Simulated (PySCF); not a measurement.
Geometries of 3 isomers of C5H3Cl, from PySCF, PBE0-D3(BJ)/def2-SVP geometry optimisation, gas phase. One conformer each, no zero-point energy, no frequencies.

Question: Which isomer lies lowest at this level?
A.
```xyz
9
angstrom
C      2.290   -0.113    0.441
C      1.170   -0.052   -0.018
C     -0.163    0.024   -0.579
C     -1.331   -0.717    0.069
C     -1.305    0.568    0.213
Cl    -1.959    1.979    0.850
H      3.281   -0.166    0.852
H     -0.168    0.159   -1.673
H     -1.754   -1.702    0.237
```
B.
```xyz
9
angstrom
C      2.325   -0.798    0.537
C      1.119   -0.756    0.618
C     -0.335   -0.708    0.682
Cl    -0.930   -1.601    2.149
C     -0.855    0.653    0.675
C     -1.291    1.780    0.645
H      3.397   -0.834    0.474
H     -0.756   -1.264   -0.170
H     -1.677    2.783    0.625
```
C.
```xyz
9
angstrom
C     -0.169    3.116    1.358
C     -0.070    2.063    0.758
C      0.038    0.876    0.081
C      0.133   -0.177   -0.523
C      0.259   -1.425   -1.241
Cl    -1.330   -2.194   -1.571
H     -0.260    4.047    1.888
H      0.854   -2.148   -0.665
H      0.750   -1.268   -2.212
```

Answer: C. That is `C#CC#CCCl`, 15.5 kcal/mol below the next.

```json
{"SMILES": "C#CC#CCCl", "atoms numbered as above": "[CH:1]#[C:2][C:3]#[C:4][CH2:5][Cl:6]", "E (Eh)": "-651.73075", "relative (kcal/mol)": "0.0", "relative (kJ/mol)": "0.0", "dipole (D)": "1.58"}
{"SMILES": "C#CC(Cl)C#C", "atoms numbered as above": "[CH:1]#[C:2][CH:3]([Cl:4])[C:5]#[CH:6]", "E (Eh)": "-651.70602", "relative (kcal/mol)": "15.5", "relative (kJ/mol)": "64.9", "dipole (D)": "1.65"}
{"SMILES": "C#C[C@H]1C=C1Cl", "atoms numbered as above": "[CH:1]#[C:2][C@H:3]1[CH:4]=[C:5]1[Cl:6]", "E (Eh)": "-651.70253", "relative (kcal/mol)": "17.7", "relative (kJ/mol)": "74.1", "dipole (D)": "0.92"}
```

As drawn, the highest has a three-membered ring and a C=C bond outside aromatic rings, which the lowest lacks.

Timing: 3 timed runs behind this (PBE0-D3(BJ)/def2-SVP geometry optimisation; inputs of 9 atoms) needed 14 to 29 s of wall time each, on one thread of Arm Neoverse V1 (where recorded). Some hosts were shared with other jobs.
